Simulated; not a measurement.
Counterpoise correction, worked out

The pair of CH₂O (SMILES C=O, atoms 1–4) and OCS (SMILES O=C=S, atoms 5–7), both closed shells, in one local arrangement (a lower one may exist), relaxed at PBE0-D4/def2-TZVP:

```
7
angstrom
C 0.0762 -0.0546 -1.5965
O 0.9338 -0.2289 -0.7812
H -0.9653 0.1881 -1.3058
H 0.2795 -0.1261 -2.6833
O 1.1074 -0.1951 2.4482
C 0.0248 0.0442 2.1442
S -1.4563 0.3724 1.7744
```

Program: an electronic-structure code. Basis: def2-TZVPPD. Cores are frozen in the correlated methods.

CCSD(T) total energies in eV:

| system | geometry | basis functions | energy |
| --- | --- | --- | --- |
| pair | pair | all | -17014.31498 |
| CH₂O | as in the pair | all (partner as ghosts) | -3111.35514 |
| OCS | as in the pair | all (partner as ghosts) | -13902.89051 |
| CH₂O | as in the pair | its own | -3111.34904 |
| OCS | as in the pair | its own | -13902.87646 |
| CH₂O | free (PBE0-D4 minimum) | its own | -3111.34807 |
| OCS | free (PBE0-D4 minimum) | its own | -13902.87914 |

(1) Work out the interaction energy with and without the counterpoise correction, the superposition error, and the binding energy from the relaxed fragments.

The T1 diagnostic stays at or below 0.020.

Results:

(1) Without correction: -17014.31498 − (-3111.34904) − (-13902.87646) = -0.08948 eV.
With correction (each fragment in the whole basis): -17014.31498 − (-3111.35514) − (-13902.89051) = -0.06933 eV = -1.60 kcal/mol.
The superposition error is the difference, 0.02015 eV, 23 % of the uncorrected value: each fragment borrows its partner's functions.
Deformation from the free shapes: -0.00097 eV for CH₂O and 0.00268 eV for OCS (a small negative value is possible, since the free shapes are minima of another method).
Binding energy from relaxed fragments: -0.06933 + (-0.00097) + 0.00268 = -0.06762 eV = -1.56 kcal/mol (electronic, without zero-point energy; negative means bound). For comparison, the corrected interaction energy by CCSD(T) at an estimated basis limit (MP2 extrapolated from triple and quadruple zeta, plus CCSD(T) − MP2 in triple zeta) is -0.082 eV; triple zeta with the correction binds less.

For scale, one of the runs: CCSD(T)/def2-TZVPPD, 239 basis functions, launched by `dft run in.yaml --threads 4 --pin off --events-out ev --progress --plain --max-ram 9574MiB`. Hardware: 4 CPU threads of an Intel Xeon Platinum 8259CL, shared host. Wall time 67 s; peak host memory 4.6 GiB.
